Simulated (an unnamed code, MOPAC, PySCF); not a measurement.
Quantity: isomer energy relative to the lowest isomer of its set, in kcal/mol, for 25 gas-phase cases. Each level is set beside frozen-core CCSD(T)/cc-pVTZ (unnamed code) at the same geometry; that level has limits of its own, so these are differences and not errors against nature. The cases were drawn at random from main-group species without core potentials whose T1 diagnostic is under 0.02 (0.04 for open shells) and whose DFT solution showed no instability where it was tested. HF, MP2 and DFT values come from PySCF or the unnamed code, semi-empirical ones (differences of heats of formation) from MOPAC.

```json
[
 {"case": "`C=C/C=C\\[SiH3]` (C–C–C–C torsion 180°) against `C=C/C=C/[SiH3]` (C–C–C–C torsion 180°)", "reference level": "1.62", "PBE-D3(BJ)/def2-TZVP": "1.47"},
 {"case": "`C[SiH2][SiH2]N` against `C[SiH2]N[SiH3]` (C–Si–N–Si torsion 75°)", "reference level": "14.9", "PBE-D3(BJ)/def2-TZVP": "11.1"},
 {"case": "`C=CC(=C)[SiH3]` (C–C–C–Si torsion 0°) against `C=C/C=C/[SiH3]` (C–C–C–C torsion 180°)", "reference level": "1.34", "PBE-D3(BJ)/def2-TZVP": "1.98"},
 {"case": "`F/[SiH]=[SiH]\\[SiH3]` against `F[SiH2][SiH]=[SiH2]` (F–Si–Si–Si torsion 1°)", "reference level": "2.61", "PBE-D3(BJ)/def2-TZVP": "0.65"},
 {"case": "`C#CSC` against `C=CC=S` (C–C–C–S torsion 180°)", "reference level": "20.6", "PBE-D3(BJ)/def2-TZVP": "20.7"},
 {"case": "`C#C[SiH]([SiH3])[SiH3]` against `C#C[SiH2][SiH2][SiH3]`", "reference level": "0.26", "PBE-D3(BJ)/def2-TZVP": "0.13"},
 {"case": "`F/[SiH]=[SiH]/[SiH3]` against `F[SiH2][SiH]=[SiH2]` (F–Si–Si–Si torsion 1°)", "reference level": "2.12", "PBE-D3(BJ)/def2-TZVP": "-0.04"},
 {"case": "`B/C=C(\\C)C#N` against `B/C(C#N)=C/C`", "reference level": "4.13", "PBE-D3(BJ)/def2-TZVP": "4.12"},
 {"case": "`[CH2]S` against `C[S]`", "reference level": "12.3", "PBE-D3(BJ)/def2-TZVP": "8.49"},
 {"case": "`C[Si@@H](N)[SiH3]` against `C[SiH2]N[SiH3]` (C–Si–N–Si torsion 75°)", "reference level": "13.7", "PBE-D3(BJ)/def2-TZVP": "9.78"},
 {"case": "`FC1=CC1` against `C#CCF`", "reference level": "21.3", "PBE-D3(BJ)/def2-TZVP": "14.6"},
 {"case": "`S=C1CC1` against `C=CC=S` (C–C–C–S torsion 180°)", "reference level": "18.8", "PBE-D3(BJ)/def2-TZVP": "15.0"},
 {"case": "`C/C([SiH3])=C\\Cl` against `C/C(Cl)=C/[SiH3]`", "reference level": "1.90", "PBE-D3(BJ)/def2-TZVP": "1.45"},
 {"case": "`[C-]#[N+]CC=C` against `C=CCC#N`", "reference level": "22.7", "PBE-D3(BJ)/def2-TZVP": "23.3"},
 {"case": "`B/C=C\\C=C` against `B/C=C/C=C`", "reference level": "1.96", "PBE-D3(BJ)/def2-TZVP": "1.90"},
 {"case": "`BCC(=C)C#N` against `B/C(C#N)=C/C`", "reference level": "8.72", "PBE-D3(BJ)/def2-TZVP": "9.82"},
 {"case": "`[SiH3]C/C=C/Cl` (Si–C–C–C torsion 109°) against `C/C(Cl)=C/[SiH3]`", "reference level": "4.55", "PBE-D3(BJ)/def2-TZVP": "4.48"},
 {"case": "`CC#CF` against `C#CCF`", "reference level": "9.86", "PBE-D3(BJ)/def2-TZVP": "6.95"},
 {"case": "`BC(=C)C=C` against `B/C=C/C=C`", "reference level": "3.61", "PBE-D3(BJ)/def2-TZVP": "5.48"},
 {"case": "`C/C=C(/[SiH3])Cl` against `C/C(Cl)=C/[SiH3]`", "reference level": "1.46", "PBE-D3(BJ)/def2-TZVP": "1.25"},
 {"case": "`B/C(C)=C/C#N` against `B/C(C#N)=C/C`", "reference level": "3.77", "PBE-D3(BJ)/def2-TZVP": "3.81"},
 {"case": "`[SiH3]CN[SiH3]` (Si–C–N–Si torsion 155°) against `C[SiH2]N[SiH3]` (C–Si–N–Si torsion 75°)", "reference level": "36.1", "PBE-D3(BJ)/def2-TZVP": "34.0"},
 {"case": "`[C-]#[N+]C(C)=O` against `CC(=O)C#N`", "reference level": "13.3", "PBE-D3(BJ)/def2-TZVP": "13.8"},
 {"case": "`[CH2][GeH3]` against `[CH3][GeH2]`", "reference level": "17.6", "PBE-D3(BJ)/def2-TZVP": "21.0"},
 {"case": "`C#CCS` against `C=CC=S` (C–C–C–S torsion 180°)", "reference level": "19.5", "PBE-D3(BJ)/def2-TZVP": "22.3"}
]
```

```tsv
level	cases	mean signed difference	mean absolute difference	largest
B3LYP-D3(BJ)/def2-TZVP	10	+0.20	0.90	-2.24
CAM-B3LYP-D3(BJ)/def2-TZVP	6	+0.29	0.43	+0.77
PBE-D3(BJ)/def2-TZVP	25	-0.85	1.74	-6.74
PBE0-D4/def2-TZVP	5	-1.59	1.59	-2.63
TPSSh-D3(BJ)/def2-TZVP	7	+0.04	0.63	+1.49
ωB97X-D3(BJ)/def2-TZVP	5	-0.75	1.17	-3.66
frozen-core MP2/cc-pVTZ	25	+0.27	0.98	-3.26
B3LYP/3-21G	25	+1.26	2.79	+15.9
B3LYP/6-311+G**	24	+0.09	0.96	-2.57
B3LYP/6-31G*	25	+0.30	1.89	+7.14
B3LYP/LANL2DZ	16	+1.65	3.80	+13.6
BP86/6-31G*	25	-0.39	2.72	-10.5
M06-2X/6-31G*	25	+0.02	1.98	+8.05
PBE/6-31G*	25	-0.58	3.03	-12.3
SVWN5/6-31G*	24	-1.07	3.50	-16.8
frozen-core MP2/6-31G*	25	+1.06	1.73	+6.76
HF/3-21G	25	+2.29	3.83	+19.8
HF/6-31G*	25	+0.95	2.28	+6.55
HF/STO-3G	25	-4.12	5.72	-25.7
HF/cc-pVTZ	25	+0.60	2.18	-6.69
AM1	25	-0.11	6.53	-20.0
PM3	25	-3.00	5.75	-30.2
PM6	25	-1.13	4.78	-14.3
PM7	25	-0.56	5.46	+19.0
```

PBE-D3(BJ)/def2-TZVP lies farthest off for `FC1=CC1` against `C#CCF` (-6.74 kcal/mol); `C[SiH2][SiH2]N` against `C[SiH2]N[SiH3]` (C–Si–N–Si torsion 75°) (-3.90 kcal/mol); `C[Si@@H](N)[SiH3]` against `C[SiH2]N[SiH3]` (C–Si–N–Si torsion 75°) (-3.88 kcal/mol). It lies closest for `B/C=C(\C)C#N` against `B/C(C#N)=C/C` (-0.01 kcal/mol); `B/C(C)=C/C#N` against `B/C(C#N)=C/C` (+0.04 kcal/mol); `B/C=C\C=C` against `B/C=C/C=C` (-0.06 kcal/mol).
